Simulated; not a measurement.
Input file:

```yaml
crystal:
  periodic: [false, false, false]
  atoms:
    - {symbol: Si, position_ang: [0.000000, 0.000000, 0.000000]}
    - {symbol: F, position_ang: [0.000000, 0.000000, 1.912000]}
basis:
  gaussian: {orbitals: "6-31G*"}
total_charge: 1
magnetization: {spin_polarized: false, initial_magnetization: 2}
correlation: {method: ccsdt_q_b, electrons: valence}
accuracy: high
scf: {lower_state_search: off}
```

```sh
$ dft run in.yaml --threads 1 --pin off --events-out ev --progress --plain --max-ram 2393MiB
```

Log:

```
these checks for a lower state are left out or cut short: stability, starts, cluster_reference, orbital_swaps, neighbouring_geometries, increment
552 factors; integrals over basis functions are off by at most 3.6e-9 eV
mean field evaluation 1: about -10544.8081 eV, gradient 6.8e1 eV
mean field evaluation 2: about -10544.8238 eV, gradient 6.8e1 eV
mean field evaluation 4: about -10552.9190 eV, gradient 2.7e1 eV
mean field evaluation 8: about -10554.9090 eV, gradient 1.1e0 eV
mean field evaluation 16: about -10554.9259 eV, gradient 7.1e-9 eV
mean field -10554.92585310 eV, -387.8863707159 hartree, gradient 2.9e-8 eV, S^2 2.000000; 0 other end points of the search recorded, 0 dependent functions left out
6 core orbitals not correlated: weight in the atoms' cores, before any rotation towards them, 1.000 or more for the frozen orbitals, at most 0.000 for the correlated occupied ones
reference -10554.92585310 eV, -387.8863707159 hartree; 6, 4 occupied and 22, 24 virtual orbitals, 552 factors
second order -6.01301861 eV of doubles, -0.09900970 eV of singles
cycle   1  -5.92062437 eV  change    2.0e-1 eV  update   1.2e-1
cycle   2  -6.25117441 eV  change   -3.3e-1 eV  update   8.3e-2
cycle   3  -6.52126746 eV  change   -2.7e-1 eV  update   4.2e-2
cycle   4  -6.58686683 eV  change   -6.6e-2 eV  update   2.6e-2
cycle   5  -6.55619631 eV  change    3.1e-2 eV  update   1.4e-2
...
cycle  31  -6.57446014 eV  change   -7.5e-9 eV  update   7.0e-8
cycle  32  -6.57446012 eV  change    1.6e-8 eV  update   4.7e-8
cycle  33  -6.57446012 eV  change    8.7e-9 eV  update   3.3e-8
cycle  34  -6.57446011 eV  change    2.5e-9 eV  update   2.4e-8
cycle  35  -6.57446011 eV  change    6.0e-9 eV  update   9.3e-9
cycle  36  -6.57446011 eV  change   -4.6e-9 eV  update   5.2e-9
cycle  37  -6.57446011 eV  change    1.2e-9 eV  update   2.9e-9
cycle  38  -6.57446011 eV  change  -7.9e-10 eV  update   1.9e-9
cycle  39  -6.57446011 eV  change  -1.3e-10 eV  update   1.3e-9
cycle  40  -6.57446011 eV  change   3.8e-10 eV  update  8.1e-10
perturbative correction -0.01618129 eV, -0.0005946516 hartree
Total energy: -10561.51649451 eV, -388.1285723203 hartree
Checks for a lower state left out: stability, starts, cluster_reference, orbital_swaps, neighbouring_geometries, increment
```

Ran on 1 thread of Arm Neoverse V2, shared host: 9.5 s wall, 0.21 GiB peak host memory.
